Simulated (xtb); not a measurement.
xtb input (GFN2-xTB):

```bash
xtb mol.xyz --gfn 2 --ohess tight --chrg 0 --uhf 1
```
mol.xyz:
```
13

C      0.77089670     1.84316532    -0.06501061
C      0.83659604     0.31355254    -0.03441574
C     -0.57031859    -0.31579724    -0.06566520
C     -0.62181419    -1.86378450    -0.04640578
H      1.78611041     2.19711162    -0.09031887
H     -1.65188493    -2.26310385    -0.03208651
H      0.29660953     2.17649005     0.84278637
H      0.28756954     2.22508082    -0.98460846
H     -0.05847209    -2.21696761     0.81623814
H     -0.08025575    -2.21745995    -0.96116805
H      1.34888771    -0.09638932     0.77474158
H     -1.12172856     0.06224255    -0.95324647
H     -1.12997872     0.06134194     0.79750023
```

End of the output:

```
   ------------------------------------------------------------------------

         :::::::::::::::::::::::::::::::::::::::::::::::::::::
         ::                  THERMODYNAMIC                  ::
         :::::::::::::::::::::::::::::::::::::::::::::::::::::
         :: total free energy         -12.985978780081 Eh   ::
         ::.................................................::
         :: total energy              -13.071913128316 Eh   ::
         :: zero point energy           0.115054660263 Eh   ::
         :: G(RRHO) w/o ZPVE           -0.029120312028 Eh   ::
         :: G(RRHO) contrib.            0.085934348235 Eh   ::
         :::::::::::::::::::::::::::::::::::::::::::::::::::::

optimized geometry written to: xtbopt.xyz

           -------------------------------------------------
          | TOTAL ENERGY              -13.071913128316 Eh   |
          | TOTAL ENTHALPY            -12.949482634403 Eh   |
          | TOTAL FREE ENERGY         -12.985978780081 Eh   |
          | GRADIENT NORM               0.000660806905 Eh/α |
          | HOMO-LUMO GAP              10.374269773662 eV   |
           -------------------------------------------------

------------------------------------------------------------------------
------------------------------------------------------------------------
Note: The following floating-point exceptions are signalling: IEEE_UNDERFLOW_FLAG IEEE_DENORMAL
normal termination of xtb
 total:
 SCF:
 ANC optimizer:
 analytical hessian:
```
